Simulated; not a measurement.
Compare A (`CSC(=O)O`) with its isomer B (`O=S1(=O)CC1`).

Computed with an electronic-structure code on PBE0-D4/def2-TZVP structures; ΔE is electronic, products minus reactants. CCSD(T)/CBS adds triple-zeta CCSD(T) − MP2 to the extrapolated MP2 energy (def2 sets, frozen cores). This one scheme is used for every species. DFT in def2-TZVPP. One conformer a species, not always the lowest.

A:

```xyz
9

C    -0.824   -1.144   -0.381
S     0.612   -0.366   -1.138
C     0.992    0.949   -0.042
O     1.909    1.695   -0.234
O     0.165    1.032    1.015
H    -1.659   -0.449   -0.320
H    -1.089   -1.971   -1.041
H    -0.584   -1.533    0.606
H     0.477    1.787    1.535
```

B:

Z-matrix (Å, degrees):
```
S
O 1 1.434
C 1 1.730 2 115.6
O 1 1.434 2 122.0 3 -149.6
C 1 1.729 2 115.6 3 60.9
H 3 1.084 1 117.3 2 -148.6
H 3 1.084 1 117.3 2 -2.9
H 5 1.084 1 117.3 2 2.9
H 5 1.083 1 117.3 2 148.6
```

(1) Which isomer does CCSD(T)/CBS put lower? Give the gap. (An estimate is asked.)

(2) Give E(B) − E(A) in kJ/mol with LDA (SPW92), MP2/def2-TZVPP, CCSD(T)/def2-TZVPP, ωB97M-V, BLYP-D4, HF/def2-TZVPP, CCSD/def2-TZVPP. (An estimate is asked.)

(3) Does the order hold for the free energy at 298.15 K (harmonic terms from PBE0-D4)? (An estimate is asked.)

Largest T1 diagnostic: 0.016.

Results:

(1) The calculation gave: A, by 233.1 kJ/mol.

(2) The calculation gave: LDA (SPW92) 213.7, MP2/def2-TZVPP 227.6, CCSD(T)/def2-TZVPP 249.9, ωB97M-V 248.3, BLYP-D4 256.1, HF/def2-TZVPP 289.4, CCSD/def2-TZVPP 255.7. None reverses the order clearly.

(3) The program gave: Yes: G(B) − G(A) = +240.6 kJ/mol, for one conformer each.

At CCSD(T), def2-SVP lies +189.3 kJ/mol from the extrapolated value and def2-TZVPP +16.8 kJ/mol. In def2-TZVPP, CCSD(T) changes the Hartree–Fock value by −39.5 kJ/mol (the triples alone add −5.8 kJ/mol) and MP2 changes it by −61.8 kJ/mol.

Wall-clock times of runs on species here (9 atoms): BLYP-D4/def2-TZVPP single point (2 runs), 1.9 to 2.9 s each on 2 threads; CCSD(T)/def2-SVP single point (2 runs), 4.7 to 7.5 s each on 2 threads; PBE0-D4/def2-TZVP relaxation (2 runs), 12 to 43 s each on 2 threads, plus one NVIDIA H100 GPU for one of the runs; PBE0-D4/def2-TZVP vibrational analysis (2 runs), 52 s to 3.2 min each on 2 threads, plus one NVIDIA H100 GPU for one of the runs. They ran on AMD EPYC 7R13 or Arm Neoverse V1. The hosts and some GPUs were shared, so the times are rough. The program was a development build.
